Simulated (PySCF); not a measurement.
**Magnetisability: SMILES [H]/N=C/C(C)=C=C, C5H7N**

Geometry (Å), atoms numbered from 1 in this order:
```xyz
13

C     2.296   -0.249   -0.704
C     1.069   -0.300   -0.259
C    -0.174   -0.342    0.186
C    -0.707   -1.446    1.052
C    -1.091    0.749   -0.184
N    -2.296    0.753    0.223
H     3.088    0.249   -0.132
H     2.574   -0.703   -1.662
H    -1.084   -1.030    1.999
H    -1.567   -1.925    0.560
H     0.062   -2.200    1.263
H    -0.650    1.536   -0.824
H    -2.788    1.579   -0.126
```

The calculation used PySCF, GIAO KT2/pcSseg-0 magnetisability, rotational g tensor and spin-rotation constants, non-relativistic, gas phase. Geometry: PBE0-D3(BJ)/def2-SVP.

Q: How diamagnetic is it, and how anisotropic?

A: Isotropic -839 × 10⁻³⁰ J/T², or -50.5 × 10⁻⁶ cm³/mol; principal values -988, -837, -693 × 10⁻³⁰ J/T², anisotropy 255 × 10⁻³⁰ J/T² (root of half the summed squared differences of the principal values). The susceptibility is in cgs units.

Q: Split it along the inertial axes a, b, c into diamagnetic and paramagnetic parts about the centre of mass, with the quadrupole moment.

A: 
| axis | χ (10⁻⁶ cm³/mol) | diamagnetic (10⁻⁶ cm³/mol) | paramagnetic (10⁻⁶ cm³/mol) | summed x² of all electrons (Å²) | quadrupole Θ (D Å) |
| --- | --- | --- | --- | --- | --- |
| a | -42.1 | -259.0 | 216.9 | 128.7 | -0.03 |
| b | -50.1 | -592.9 | 542.9 | 50.0 | +2.71 |
| c | -59.5 | -758.1 | 698.6 | 11.1 | -2.68 |

Anisotropies 2χaa − χbb − χcc = +25.4 and 2χbb − χaa − χcc = +1.5 × 10⁻⁶ cm³/mol. Θ is traceless in Buckingham's convention.

Q: And the rotational g tensor?

A: 
| axis | rotational constant (GHz) | g | nuclear part | electronic part |
| --- | --- | --- | --- | --- |
| a | 7.1287 | -0.0685 | 0.6579 | -0.7264 |
| b | 2.3367 | -0.0155 | 0.5805 | -0.5959 |
| c | 1.8017 | -0.0013 | 0.5901 | -0.5913 |

Asymmetric top; isotopes 12C, 1H, 14N; no vibrational averaging.

The PySCF run behind this (13 atoms in its input) took 8 s (wall time) on one thread of Arm Neoverse V1, with a peak memory of 0.49 GiB. The host was shared with other jobs.
